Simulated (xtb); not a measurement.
# GFN2-xTB run of C2H4FO2S− (SMILES C[C@@H](F)[S@@](=O)[O-])

What is the vertical ionisation energy of C2H4FO2S− at GFN2-xTB? 

The results are computed with xtb 6.7.1.

1 further run of the same task is left out (set aside as unsound or not needed).

## Step 1: The structure to begin with

The species is C2H4FO2S− (10 atoms), meant as a singlet with charge -1. SMILES: `C[C@@H](F)[S@@](=O)[O-]`. The shape is that of a GFN2-xTB optimisation. This is one conformer, not always the lowest.

Bond lengths: C1–C2 1.507 Å, C2–F3 1.400 Å, C2–S4 1.981 Å, S4–O5 1.491 Å, S4–O6 1.485 Å, C1–H7 1.093 Å, C1–H8 1.090 Å, C1–H9 1.090 Å, C2–H10 1.094 Å. Some angles: C1–C2–F3 110.2°, C1–C2–S4 110.7°, F3–C2–S4 109.6°, C2–S4–O5 99.3°, C2–S4–O6 100.4°, O5–S4–O6 112.3°, C1–C2–H10 113.5°, F3–C2–H10 106.4°, S4–C2–H10 106.2°, C2–C1–H7 113.2°.

## Step 2: Energy and gradient at GFN2-xTB

struc.tmol reads:

```
$coord
      0.025416816376     -1.615205610501      1.648275817682  c
      1.101181207342     -0.124646335180     -0.527573739473  c
      2.304483214459     -1.745218767876     -2.237341245251  f
     -1.595325691670      1.784260509610     -2.287796932778  s
     -3.321552711993      2.244711177137     -0.107922258977  o
     -0.180393255857      4.089990943311     -3.033728525952  o
      1.435719423184     -2.108707587947      3.073677336226  h
     -0.836147118363     -3.341848370572      0.929745253316  h
     -1.448210512868     -0.453042941118      2.496384902414  h
      2.514847526652      1.269725880397      0.046279392792  h
$end
```

Run with:

```
$ xtb struc.tmol --grad --chrg -1 > xtb.out
```

Log:

```text
* xtb version 6.7.1
[...]
          :  # basis functions                  34          :
[...]
          :  # electrons                        38          :
[...]
          :  Hamiltonian                  GFN2-xTB          :
[...]
          :  net charge                         -1          :
          :  unpaired electrons                  0          :
[...]
   *** convergence criteria satisfied after 11 iterations ***
[...]
         ::                     SUMMARY                     ::
         :::::::::::::::::::::::::::::::::::::::::::::::::::::
         :: total energy             -22.656626831826 Eh    ::
         :: gradient norm              0.000570246469 Eh/a0 ::
         :: HOMO-LUMO gap              4.845084816307 eV    ::
         ::.................................................::
         :: SCC energy               -22.776936708989 Eh    ::
         :: -> isotropic ES            0.205297380583 Eh    ::
         :: -> anisotropic ES         -0.003998613045 Eh    ::
         :: -> anisotropic XC         -0.002840200224 Eh    ::
         :: -> dispersion             -0.006923418284 Eh    ::
         :: repulsion energy           0.120309877163 Eh    ::
         :: add. restraining           0.000000000000 Eh    ::
         :: total charge              -1.000000000000 e     ::
         :::::::::::::::::::::::::::::::::::::::::::::::::::::
[...]
        19        2.0000           -0.1716252              -4.6702 (HOMO)
        20                          0.0064284               0.1749 (LUMO)
[...]
     #   Z          covCN         q      C6AA      α(0)
     1   6 c        3.760    -0.098    22.414     6.749
     2   6 c        3.615     0.081    19.693     6.403
     3   9 f        0.785    -0.307    12.400     4.160
     4  16 s        2.664     0.425   124.924    18.812
     5   8 o        0.859    -0.611    26.385     6.887
     6   8 o        0.859    -0.599    26.082     6.847
     7   1 h        0.924     0.004     2.988     2.703
     8   1 h        0.925     0.028     2.618     2.530
     9   1 h        0.925     0.063     2.170     2.303
    10   1 h        0.924     0.013     2.834     2.633
[...]
     #   Z sym  total        # sym  WBO       # sym  WBO       # sym  WBO
 ---------------------------------------------------------------------------
     1   6 c    3.996 --     2 c    1.027     8 h    0.986     7 h    0.982
                             9 h    0.972
     2   6 c    3.818 --     1 c    1.027    10 h    0.970     3 f    0.897
                             4 s    0.788
     3   9 f    0.964 --     2 c    0.897
     4  16 s    4.245 --     6 o    1.721     5 o    1.692     2 c    0.788
     5   8 o    1.898 --     4 s    1.692     6 o    0.115
     6   8 o    1.915 --     4 s    1.721     5 o    0.115
     7   1 h    1.000 --     1 c    0.982
     8   1 h    0.999 --     1 c    0.986
     9   1 h    0.996 --     1 c    0.972
    10   1 h    1.000 --     2 c    0.970
 ---------------------------------------------------------------------------
[...]
molecular dipole:
                 x           y           z       tot (Debye)
 q only:        0.764      -2.490       1.587
   full:        1.067      -2.437       1.986       8.439
molecular quadrupole (traceless):
[...]
          | TOTAL ENERGY              -22.656626831826 Eh   |
          | GRADIENT NORM               0.000570246469 Eh/α |
          | HOMO-LUMO GAP               4.845084816307 eV   |
           -------------------------------------------------
[...]
```

Standard error:

```text
normal termination of xtb
```

It took 0.029 s on 1 thread of Intel Xeon Platinum 8488C (Sapphire Rapids), shared host.

## Step 3: Doublet neutral C2H4FO2S

struc.xyz reads:

```xyz
10
C2H4FO2S
C      0.013450    -0.854730     0.872230
C      0.582720    -0.065960    -0.279180
F      1.219480    -0.923530    -1.183950
S     -0.844210     0.944190    -1.210650
O     -1.757690     1.187850    -0.057110
O     -0.095460     2.164330    -1.605380
H      0.759750    -1.115880     1.626520
H     -0.442470    -1.768430     0.492000
H     -0.766360    -0.239740     1.321030
H      1.330800     0.671910     0.024490
```

Run with:

```
$ xtb struc.xyz --gfn 2 --json --grad --uhf 1 --parallel 1 > run.log 2> xtb.err
```

Log, shortened:

```text
* xtb version 6.7.1
[...]
          :  # basis functions                  34          :
[...]
          :  # electrons                        37          :
[...]
          :  Hamiltonian                  GFN2-xTB          :
[...]
          :  net charge                          0          :
          :  unpaired electrons                  1          :
[...]
   *** convergence criteria satisfied after 11 iterations ***
[...]
         ::                     SUMMARY                     ::
         :::::::::::::::::::::::::::::::::::::::::::::::::::::
         :: total energy             -22.366019898452 Eh    ::
         :: gradient norm              0.078568962369 Eh/a0 ::
         :: HOMO-LUMO gap              5.137391852003 eV    ::
         ::.................................................::
         :: SCC energy               -22.486329775618 Eh    ::
         :: -> isotropic ES            0.071071689461 Eh    ::
         :: -> anisotropic ES          0.002598794676 Eh    ::
         :: -> anisotropic XC         -0.000807284422 Eh    ::
         :: -> dispersion             -0.006084154926 Eh    ::
         :: repulsion energy           0.120309877166 Eh    ::
         :: add. restraining           0.000000000000 Eh    ::
         :: total charge               0.000000000006 e     ::
         :::::::::::::::::::::::::::::::::::::::::::::::::::::
[...]
        19        1.0000           -0.4075209             -11.0892 (HOMO)
        20                         -0.2187252              -5.9518 (LUMO)
[...]
molecular dipole:
                 x           y           z       tot (Debye)
 q only:        0.172      -1.386       0.409
   full:        0.258      -1.287       0.450       3.526
molecular quadrupole (traceless):
[...]
          | TOTAL ENERGY              -22.366019898452 Eh   |
          | GRADIENT NORM               0.078568962369 Eh/α |
          | HOMO-LUMO GAP               5.137391852003 eV   |
           -------------------------------------------------
[...]
```

Standard error:

```text
normal termination of xtb
```

Wall time 0.03 s (1 thread of Intel Xeon Platinum 8488C (Sapphire Rapids), shared host).

## Step 4: Results

At GFN2-xTB:

```
                                                quantity          value
                         singlet C2H4FO2S−: total energy   -22.65663 Eh
                          singlet C2H4FO2S−: HOMO energy       -4.67 eV
                          singlet C2H4FO2S−: LUMO energy        0.17 eV
                        singlet C2H4FO2S−: HOMO–LUMO gap        4.85 eV
                    singlet C2H4FO2S−: dispersion energy  -18.18 kJ/mol
             singlet C2H4FO2S−: largest force on an atom     0.013 eV/Å
       singlet C2H4FO2S−: mean polarisability (D4 model)     60.0 bohr³
                  doublet neutral C2H4FO2S: total energy   -22.36602 Eh
                 doublet neutral C2H4FO2S: dipole moment         3.53 D
   doublet neutral C2H4FO2S: HOMO energy (partly filled)      -11.09 eV
                   doublet neutral C2H4FO2S: LUMO energy       -5.95 eV
             doublet neutral C2H4FO2S: dispersion energy  -15.97 kJ/mol
      doublet neutral C2H4FO2S: largest force on an atom     2.403 eV/Å
doublet neutral C2H4FO2S: mean polarisability (D4 model)     56.4 bohr³
     vertical detachment energy (to the doublet neutral)       7.908 eV
```

The vertical ionisation energy comes to 7.91 eV (182 kcal/mol). No empirical shift is applied, and without it xTB methods put this difference several eV too high. Mulliken charges (singlet C2H4FO2S−) run from -0.61 on O5 to +0.43 on S4. Mulliken charges (doublet neutral C2H4FO2S) run from -0.50 on O5 to +0.85 on S4.
